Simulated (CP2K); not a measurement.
**C3H4N (SMILES [H]/N=C\[C]=C): IPEA1-xTB**

What is the vertical electron affinity of C3H4N at IPEA1-xTB? 

Program for the calculation: CP2K 2026.2.

7 further runs of the same task are left out: 4 that didn't finish, 3 set aside as unsound or not needed.

### Step 1. The molecule

The species is C3H4N (8 atoms), meant as a doublet with charge 0. As SMILES, `[H]/N=C\[C]=C`. Geometry: relaxed at GFN2-xTB.

Bond lengths: C1–C2 1.285 Å, C2–C3 1.360 Å, C3–N4 1.301 Å, C1–H5 1.083 Å, C1–H6 1.083 Å, C3–H7 1.088 Å, N4–H8 1.019 Å. Angles: C1–C2–C3 176.2°, C2–C3–N4 126.8°, C2–C1–H5 122.6°, C2–C1–H6 122.5°, C2–C3–H7 117.6°, N4–C3–H7 115.6°, C3–N4–H8 113.2°, H5–C1–H6 114.9°.

### Step 2. Energy and forces at IPEA1-xTB

Input file qs.inp:

```
&GLOBAL
    PROJECT qs
    RUN_TYPE ENERGY_FORCE
    PRINT_LEVEL MEDIUM
&END GLOBAL

&FORCE_EVAL
    METHOD Quickstep
    &DFT
        MULTIPLICITY 2
        SPIN_POLARIZED T
        &QS
            METHOD XTB
            EPS_DEFAULT 1.0E-10
            &XTB
                GFN_TYPE TBLITE
                &TBLITE
                    METHOD IPEA1
                &END TBLITE
                CHECK_ATOMIC_CHARGES F
            &END XTB
        &END QS
        &POISSON
            PERIODIC NONE
            POISSON_SOLVER ANALYTIC
        &END POISSON
        &SCF
            SCF_GUESS ATOMIC
            EPS_SCF 1.0E-07
            MAX_SCF 150
            ADDED_MOS 2
            &DIAGONALIZATION
                ALGORITHM STANDARD
            &END DIAGONALIZATION
            &MIXING
                METHOD DIRECT_P_MIXING
                ALPHA 0.4
            &END MIXING
            &SMEAR ON
                METHOD FERMI_DIRAC
                ELECTRONIC_TEMPERATURE [K] 300
            &END SMEAR
        &END SCF
        &PRINT
            &MOMENTS
                PERIODIC F
                REFERENCE COM
                MAX_MOMENT 1
            &END MOMENTS
            &MO ON
                ENERGIES T
                OCCUPATION_NUMBERS T
                NDIGITS 6
                &EACH
                    QS_SCF 0
                &END EACH
                ADD_LAST NUMERIC
            &END MO
            &HIRSHFELD OFF
            &END HIRSHFELD
        &END PRINT
    &END DFT
    &SUBSYS
        &CELL
            ABC 12.1 14 12.9
            PERIODIC NONE
        &END CELL
        &COORD
            C      6.028460     8.325675     5.505930
            C      6.450960     7.320915     6.187340
            C      6.895470     6.210025     6.833100
            N      7.082770     5.030635     6.316490
            H      4.976730     8.562435     5.407610
            H      6.699500     9.013615     5.006650
            H      7.123270     6.299865     7.893350
            H      6.857960     4.986385     5.323130
        &END COORD
    &END SUBSYS
    &PRINT
        &FORCES ON
        &END FORCES
    &END PRINT
&END FORCE_EVAL
```

The run is started by

```sh
OMP_NUM_THREADS=1 cp2k.psmp -i qs.inp > qs.out 2>&1
```

What it wrote:

```text
CP2K| version string:                                       CP2K version 2026.2
[...]
 GLOBAL| Method name                                                        CP2K
[...]
 GLOBAL| Run type                                                   ENERGY_FORCE
[...]
                             - Atoms:                                          8
[...]
                             - Spherical basis functions:                     28
[...]
 Number of electrons:                                                         11
[...]
  *** SCF run converged in    21 steps ***
[...]
  Fermi energy:                                                -0.35319164084263
[...]
 TB_DIPOLE| Moment [Debye]         -0.73149608       2.16393711      -0.69665601
 TB_DIPOLE| Derivative [a.u.]       0.00000000       0.00000000       0.00000000
[...]
 ENERGY| Total FORCE_EVAL ( QS ) energy [hartree]            -13.105861421136778
 FORCES| Atomic forces [hartree/bohr]
 FORCES|   Atom     x               y               z               |f|
 FORCES|      1  9.40973087E-04 -1.74238872E-03  6.56159587E-04   2.08611941E-03
 FORCES|      2  1.35486408E-03 -6.04438076E-03 -7.95479233E-04   6.24523680E-03
 FORCES|      3  2.31258031E-03  1.22460761E-03  1.09813544E-02   1.12888368E-02
 FORCES|      4  3.30787891E-05 -1.29702086E-03 -1.23994249E-03   1.79466283E-03
 FORCES|      5 -3.47751012E-03  3.27952727E-03 -1.31175362E-03   4.95672002E-03
 FORCES|      6  4.07134529E-04  4.14947578E-03 -2.21539088E-03   4.72142611E-03
 FORCES|      7 -6.68520858E-04  2.37274421E-03 -1.72951224E-05   2.46518444E-03
 FORCES|      8 -9.02599819E-04 -1.94256455E-03 -6.05765267E-03   6.42521590E-03
 FORCES| Sum    -1.61329283E-16 -1.76941795E-16  1.58727198E-16
 FORCES| Total atomic force                                       2.87280107E-16
[...]
```

It took 0.24 s on 1 thread of Arm Neoverse V2, shared host.

### Step 3. The singlet anion, same level

Input file job.inp:

```
&FORCE_EVAL
  METHOD QS
  &DFT
    CHARGE -1
    MULTIPLICITY 1
    &QS
      METHOD XTB
      EPS_DEFAULT 1.0E-10
      &XTB
        GFN_TYPE TBLITE
        &TBLITE
          METHOD IPEA1
        &END TBLITE
        CHECK_ATOMIC_CHARGES F
      &END XTB
    &END QS
    ! cluster boundary conditions
    &POISSON
      PERIODIC NONE
      POISSON_SOLVER ANALYTIC
    &END POISSON
    ! SCF settings
    &SCF
      SCF_GUESS ATOMIC
      EPS_SCF 1.0E-07
      MAX_SCF 150
      ADDED_MOS 2
      &DIAGONALIZATION
        ALGORITHM STANDARD
      &END DIAGONALIZATION
      &MIXING
        METHOD DIRECT_P_MIXING
        ALPHA 0.4
      &END MIXING
      &SMEAR ON
        METHOD FERMI_DIRAC
        ELECTRONIC_TEMPERATURE [K] 300
      &END SMEAR
    &END SCF
    &PRINT
      &MOMENTS
        PERIODIC F
        REFERENCE COM
        MAX_MOMENT 1
      &END MOMENTS
      &MO ON
        ENERGIES T
        OCCUPATION_NUMBERS T
        NDIGITS 6
        &EACH
          QS_SCF 0
        &END EACH
        ADD_LAST NUMERIC
      &END MO
      &HIRSHFELD OFF
      &END HIRSHFELD
    &END PRINT
  &END DFT
  &SUBSYS
    &CELL
      ABC [angstrom] 12.1 14 12.9
      PERIODIC NONE
    &END CELL
    &COORD
      C      6.028460     8.325675     5.505930
      C      6.450960     7.320915     6.187340
      C      6.895470     6.210025     6.833100
      N      7.082770     5.030635     6.316490
      H      4.976730     8.562435     5.407610
      H      6.699500     9.013615     5.006650
      H      7.123270     6.299865     7.893350
      H      6.857960     4.986385     5.323130
    &END COORD
  &END SUBSYS
  &PRINT
    &FORCES ON
    &END FORCES
  &END PRINT
&END FORCE_EVAL

&GLOBAL
  PROJECT_NAME job
  RUN_TYPE ENERGY_FORCE
  PRINT_LEVEL MEDIUM
&END GLOBAL
```

The run is started by

```sh
OMP_NUM_THREADS=1 cp2k.psmp -i job.inp -o job.out
```

What it wrote:

```text
CP2K| version string:                                       CP2K version 2026.2
[...]
 GLOBAL| Method name                                                        CP2K
[...]
 GLOBAL| Run type                                                   ENERGY_FORCE
[...]
                             - Atoms:                                          8
[...]
                             - Spherical basis functions:                     28
[...]
 Number of electrons:                                                         22
[...]
  *** SCF run converged in    21 steps ***
[...]
  Fermi energy:                                                -0.07582122381354
[...]
 TB_DIPOLE| Moment [Debye]         -0.41846775       1.52715885      -0.07295845
 TB_DIPOLE| Derivative [a.u.]       0.00000000       0.00000000       0.00000000
[...]
 ENERGY| Total FORCE_EVAL ( QS ) energy [hartree]            -13.332713262556886
 FORCES| Atomic forces [hartree/bohr]
 FORCES|   Atom     x               y               z               |f|
 FORCES|      1 -6.92050395E-04  1.86055073E-03 -2.49990800E-03   3.19219717E-03
 FORCES|      2  1.67068734E-02 -3.76351895E-02  2.99547589E-02   5.09196886E-02
 FORCES|      3 -1.27177261E-02  4.79054916E-02 -1.07724893E-03   4.95765786E-02
 FORCES|      4  1.05125761E-02 -4.16941406E-02 -1.85146437E-03   4.30388607E-02
 FORCES|      5 -1.44342252E-02  1.11175392E-02 -6.13064867E-03   1.92231992E-02
 FORCES|      6  3.31786233E-03  1.56503686E-02 -1.03594437E-02   1.90593893E-02
 FORCES|      7  1.28481082E-04  2.65643854E-03  3.81343704E-03   4.64924458E-03
 FORCES|      8 -2.82179123E-03  1.38941321E-04 -1.18494822E-02   1.21816271E-02
 FORCES| Sum    -1.58293517E-16 -1.04029198E-16 -3.00107161E-16
 FORCES| Total atomic force                                       3.54884798E-16
[...]
```

It took 0.22 s on 1 thread of Arm Neoverse V2, shared host.

### Step 4. What came out

Level: IPEA1-xTB.

```
                                                quantity         value
                             doublet C3H4N: total energy  -13.10586 Eh
doublet C3H4N: dipole moment (from atomic charges alone)        2.39 D
       doublet C3H4N: HOMO energy (highest over α and β)      -9.92 eV
        doublet C3H4N: LUMO energy (lowest over α and β)      -9.30 eV
                 doublet C3H4N: largest force on an atom    0.580 eV/Å
                             singlet anion: total energy  -13.33271 Eh
                              singlet anion: HOMO energy      -3.06 eV
                              singlet anion: LUMO energy      -1.17 eV
                            singlet anion: HOMO–LUMO gap       1.89 eV
                 singlet anion: largest force on an atom    2.618 eV/Å
       vertical electron affinity (to the singlet anion)      6.173 eV
```

**Reading.** At fixed nuclei the extra electron is bound by 6.17 eV (596 kJ/mol). The largest force (doublet C3H4N) is 0.58 eV/Å: the shape isn't a stationary point for this species at this level. No empirical shift is applied, and without it xTB methods put this difference several eV too high. The dipole (doublet C3H4N) comes from point charges on the atoms alone, without atomic dipoles, so it is partial.
